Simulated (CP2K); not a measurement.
# PBE/DZVP-MOLOPT-SR-GTH (core potential) run of NaF (SMILES [F][Na])

What is the vertical singlet–triplet gap of NaF at PBE/DZVP-MOLOPT-SR-GTH (core potential)? 

Program for the calculation: CP2K 2026.2.

3 further runs of the same task are left out: 2 that didn't finish, 1 set aside as unsound or not needed.

## 1. The system as given

NaF has 2 atoms, charge 0, and is taken as a singlet. As SMILES, `[F][Na]`. The shape is that of a PBE0-D4/def2-TZVP optimisation.

Bond lengths: F1–Na2 1.922 Å.

## 2. A single-point energy at PBE/DZVP-MOLOPT-SR-GTH (core potential)

Input file mol.inp:

```
&GLOBAL
  PROJECT mol
  RUN_TYPE ENERGY
  PRINT_LEVEL MEDIUM
&END GLOBAL
&FORCE_EVAL
  METHOD QUICKSTEP
  &DFT
    BASIS_SET_FILE_NAME BASIS_MOLOPT
    POTENTIAL_FILE_NAME GTH_POTENTIALS
    ! Quickstep
    &QS
      METHOD GPW
      EPS_DEFAULT 1.0E-10
    &END QS
    ! real-space grids
    &MGRID
      CUTOFF 400
      REL_CUTOFF 50
      NGRIDS 4
    &END MGRID
    &POISSON
      PERIODIC NONE
      POISSON_SOLVER MULTIPOLE
    &END POISSON
    &SCF
      SCF_GUESS ATOMIC
      EPS_SCF 1.0E-06
      MAX_SCF 30
      &OT
        MINIMIZER CG
        PRECONDITIONER FULL_ALL
      &END OT
      &OUTER_SCF
        EPS_SCF 1.0E-06
        MAX_SCF 5
      &END OUTER_SCF
    &END SCF
    &XC
      &XC_FUNCTIONAL PBE
      &END XC_FUNCTIONAL
    &END XC
    ! extra output
    &PRINT
      &MOMENTS
        PERIODIC F
        REFERENCE COM
        MAX_MOMENT 1
      &END MOMENTS
      &MO_CUBES
        NLUMO 3
        NHOMO -1
        WRITE_CUBE F
      &END MO_CUBES
      &HIRSHFELD OFF
      &END HIRSHFELD
    &END PRINT
  &END DFT
  ! structure
  &SUBSYS
    &CELL
      ABC 11 9.9 10.2
      PERIODIC NONE
    &END CELL
    &COORD
      SCALED T
      F    0.42555909   0.52729293   0.45838725
      Na   0.57444091   0.47270707   0.54161275
    &END COORD
    &KIND F
      BASIS_SET DZVP-MOLOPT-SR-GTH-q7
      POTENTIAL GTH-PBE-q7
    &END KIND
    &KIND Na
      BASIS_SET DZVP-MOLOPT-SR-GTH-q9
      POTENTIAL GTH-PBE-q9
    &END KIND
  &END SUBSYS
&END FORCE_EVAL
```

Started as:

```
$ OMP_NUM_THREADS=1 cp2k.psmp mol.inp > mol.out
```

Log:

```text
CP2K| version string:                                       CP2K version 2026.2
[...]
 GLOBAL| Method name                                                        CP2K
[...]
 GLOBAL| Run type                                                         ENERGY
[...]
 DFT| Spin restricted Kohn-Sham (RKS) calculation                            RKS
 DFT| Multiplicity                                                             1
[...]
 DFT| Charge                                                                   0
[...]
 FUNCTIONAL| PBE:
 QS| Method:                                                                 GPW
[...]
 QS| Density cutoff [a.u.]:                                                200.0
[...]
 QS| Relative density cutoff [a.u.]:                                        25.0
[...]
                             - Atoms:                                          2
[...]
                             - Spherical basis functions:                     22
[...]
 Number of electrons:                                                         16
[...]
     1 OT CG       0.15E+00    1.3     0.28327369       -71.4823586836 -7.15E+01
[...]
    19 OT CG       0.11E+00    1.4     0.00000082       -72.0736678560 -1.53E-11
  *** SCF run converged in    19 steps ***
[...]
  Overlap energy of the core charge distribution:               0.00000000000000
  Self energy of the core charge distribution:               -191.25508902060804
  Core Hamiltonian energy:                                     52.25487025904646
  Hartree energy:                                              78.80620087283610
  Exchange-correlation energy:                                -11.87964996731519
  Total energy:                                               -72.07366785604069
[...]
                     Mulliken Population Analysis
 #  Atom  Element  Kind  Atomic population                           Net charge
       1     F        1          7.784622                             -0.784622
       2     Na       2          8.215378                              0.784622
 # Total charge                             16.000000                  0.000000
[...]
  Dipole moment [Debye]
    X=  0.6391793E+01 Y= -0.2115210E+01 Z=  0.3319802E+01  Total=      7.5066777
[...]
 HOMO - LUMO gap [eV] :    2.770775
 ENERGY| Total FORCE_EVAL ( QS ) energy [hartree]            -72.073667856040686
[...]
```

Run time: 42 s. Hardware: 1 thread of Arm Neoverse V1, shared host; peak memory 0.83 GiB.

## 3. The triplet

Input file qs.inp:

```
&GLOBAL
   PROJECT qs
   RUN_TYPE ENERGY
   PRINT_LEVEL MEDIUM
&END GLOBAL
&FORCE_EVAL
   METHOD QS
   &DFT
      BASIS_SET_FILE_NAME BASIS_MOLOPT
      POTENTIAL_FILE_NAME GTH_POTENTIALS
      CHARGE 0
      MULTIPLICITY 3
      LSD T
      &QS
         METHOD GPW
         EPS_DEFAULT 1.0E-10
      &END QS
      &MGRID
         CUTOFF 400
         REL_CUTOFF 50
         NGRIDS 4
      &END MGRID
      &POISSON
         PERIODIC NONE
         POISSON_SOLVER MULTIPOLE
      &END POISSON
      &SCF
         SCF_GUESS ATOMIC
         EPS_SCF 1.0E-06
         MAX_SCF 40
         &OT ON
            MINIMIZER CG
            PRECONDITIONER FULL_SINGLE_INVERSE
            LINESEARCH 3PNT
         &END OT
         &OUTER_SCF
            EPS_SCF 1.0E-06
            MAX_SCF 10
         &END OUTER_SCF
      &END SCF
      &XC
         &XC_FUNCTIONAL PBE
         &END XC_FUNCTIONAL
      &END XC
      &PRINT
         &MOMENTS
            PERIODIC F
            REFERENCE COM
            MAX_MOMENT 1
         &END MOMENTS
         &MO_CUBES
            NLUMO 5
            NHOMO -1
            WRITE_CUBE F
         &END MO_CUBES
         &HIRSHFELD OFF
         &END HIRSHFELD
      &END PRINT
   &END DFT
   &SUBSYS
      &CELL
         ABC [angstrom] 11 9.9 10.2
         PERIODIC NONE
      &END CELL
      &COORD
         UNIT bohr
         F     -1.5195288     0.4537232    -0.7982203
         Na     1.5752757    -0.5674848     0.8059682
      &END COORD
      &TOPOLOGY
         &CENTER_COORDINATES
         &END CENTER_COORDINATES
      &END TOPOLOGY
      &KIND F
         BASIS_SET DZVP-MOLOPT-SR-GTH-q7
         POTENTIAL GTH-PBE-q7
      &END KIND
      &KIND Na
         BASIS_SET DZVP-MOLOPT-SR-GTH-q9
         POTENTIAL GTH-PBE-q9
      &END KIND
   &END SUBSYS
&END FORCE_EVAL
```

Started as:

```
$ OMP_NUM_THREADS=1 cp2k.psmp -i qs.inp > qs.out 2>&1
```

Log:

```text
CP2K| version string:                                       CP2K version 2026.2
[...]
 GLOBAL| Method name                                                        CP2K
[...]
 GLOBAL| Run type                                                         ENERGY
[...]
 DFT| Spin unrestricted (spin-polarized) Kohn-Sham calculation               UKS
 DFT| Multiplicity                                                             3
[...]
 DFT| Charge                                                                   0
[...]
 FUNCTIONAL| PBE:
 QS| Method:                                                                 GPW
[...]
 QS| Density cutoff [a.u.]:                                                200.0
[...]
 QS| Relative density cutoff [a.u.]:                                        25.0
[...]
                             - Atoms:                                          2
[...]
                             - Spherical basis functions:                     22
[...]
 Number of electrons:                                                          9
[...]
     1 OT CG       0.64E-01    2.1     0.19910238       -70.5346160113 -7.05E+01
[...]
    31 OT CG       0.72E-01    2.3     0.00000095       -71.8817397022 -5.29E-11
  *** SCF run converged in    31 steps ***
[...]
  Overlap energy of the core charge distribution:               0.00000000000000
  Self energy of the core charge distribution:               -191.25508902060804
  Core Hamiltonian energy:                                     52.06253934126540
  Hartree energy:                                              79.01581106401542
  Exchange-correlation energy:                                -11.70500108688693
  Total energy:                                               -71.88173970221415
[...]
                     Mulliken Population Analysis
 #  Atom  Element  Kind  Atomic population (alpha,beta) Net charge  Spin moment
       1     F        1         3.967293     2.993084     0.039624     0.974209
       2     Na       2         5.032707     4.006916    -0.039624     1.025791
 # Total charge and spin        9.000000     7.000000    -0.000000     2.000000
[...]
  Dipole moment [Debye]
    X= -0.1577651E+01 Y=  0.5374080E+00 Z= -0.8598195E+00  Total=      1.8753875
[...]
 HOMO - LUMO gap [eV] :    1.379562
 ENERGY| Total FORCE_EVAL ( QS ) energy [hartree]            -71.881739702214148
[...]
```

Run time: 12 min. Hardware: 1 thread of Arm Neoverse V1, shared host; peak memory 1.1 GiB.

## 4. Summary of results

At PBE/DZVP-MOLOPT-SR-GTH (core potential):

| quantity | value |
| --- | --- |
| singlet: total energy | -72.07367 Eh |
| singlet: dipole moment | 7.51 D |
| singlet: HOMO energy | -4.79 eV |
| singlet: LUMO energy | -2.02 eV |
| singlet: HOMO–LUMO gap | 2.77 eV |
| triplet: total energy | -71.88174 Eh |
| triplet: dipole moment | 1.88 D |
| triplet: HOMO energy (highest over α and β) | -2.49 eV |
| triplet: ⟨S²⟩ | 2.001 |
| vertical energy of the triplet above the singlet | 5.223 eV |

**Reading.** At this shape the triplet lies 5.22 eV (504 kJ/mol) above the singlet.
